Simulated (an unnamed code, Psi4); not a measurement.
Species: acetaldehyde, C₂H₄O (charge 0, singlet). SMILES: CC=O
Structure (B3LYP-D3(BJ)/def2-TZVP (unnamed code) minimum search):
```xyz
7

O      1.2066     0.3680     0.0007
C      0.0070     0.4596     0.0042
H     -0.4779     1.4596     0.0146
C     -0.9399    -0.7043    -0.0044
H     -0.3965    -1.6471    -0.0143
H     -1.5886    -0.6522     0.8750
H     -1.5925    -0.6360    -0.8797
```

Wanted: enthalpy of formation at 298 K, in kcal/mol. Set-up: dispersion terms only where a functional's name holds one; open shells spin-unrestricted; non-relativistic; 6-31G* and kin with 6d, 5d where marked; spin-orbit terms left out. Ab initio and DFT rows: single points at B3LYP-D3(BJ) geometries (unnamed code), with unscaled harmonic terms from B3LYP/6-31G* at its own minima, enthalpies of formation by atomisation with measured atoms.

```json
[
 {"species": "CC=O", "coefficient": "+1", "E at wB97X-D/6-31G* (Psi4), Eh": "-153.77763", "E at wB97X-V/def2-TZVPD (unnamed code), Eh": "-153.84268", "H(298 K) - E, kcal/mol": "38.06"},
 {"species": "C atom", "coefficient": "-2", "E at wB97X-D/6-31G* (Psi4), Eh": "-37.83024", "E at wB97X-V/def2-TZVPD (unnamed code), Eh": "-37.84665", "H(298 K) - E, kcal/mol": "-"},
 {"species": "H atom", "coefficient": "-4", "E at wB97X-D/6-31G* (Psi4), Eh": "-0.50061", "E at wB97X-V/def2-TZVPD (unnamed code), Eh": "-0.50049", "H(298 K) - E, kcal/mol": "-"},
 {"species": "O atom", "coefficient": "-1", "E at wB97X-D/6-31G* (Psi4), Eh": "-75.03624", "E at wB97X-V/def2-TZVPD (unnamed code), Eh": "-75.06921", "H(298 K) - E, kcal/mol": "-"}
]
```

The atoms take no thermal term, since their enthalpies of formation at 0 K are used: the result is the sum of coefficient times E, plus the molecule's thermal term, plus number times (enthalpy of formation minus H(298) - H(0)) over the atoms. Measured values of the atoms (G2/97 table in ASE), kcal/mol:

```
atom  number  enthalpy of formation of the gas at 0 K  H(298) - H(0) of the element's standard state
----  ------  ---------------------------------------  ---------------------------------------------
C          2                                   169.98                                           0.25
H          4                                    51.63                                           1.01
O          1                                    58.99                                           1.04
```

Measured values: Active Thermochemical Tables 1.112 (ions: stationary electron), as tabulated in the package chemicals; they hold spin-orbit and core effects, anharmonicity.  Value to compare with, the measured value: -39.5 kcal/mol. 1 Eh = 627.5095 kcal/mol.

**Question.** Work the quantity out at each level, and compare with the measured value.

**Answer.** 
- wB97X-D/6-31G*: the sum of coefficient times E is -1.07847 Eh, or -676.75 kcal/mol; the thermal terms add 38.06; the atoms' measured terms add 599.89. Result: -38.8 kcal/mol. Its error against the measured value is 0.7 kcal/mol.
- wB97X-V/def2-TZVPD: the sum of coefficient times E is -1.07821 Eh, or -676.59 kcal/mol; the thermal terms add 38.06; the atoms' measured terms add 599.89. Result: -38.6 kcal/mol. Its error against the measured value is 0.9 kcal/mol.
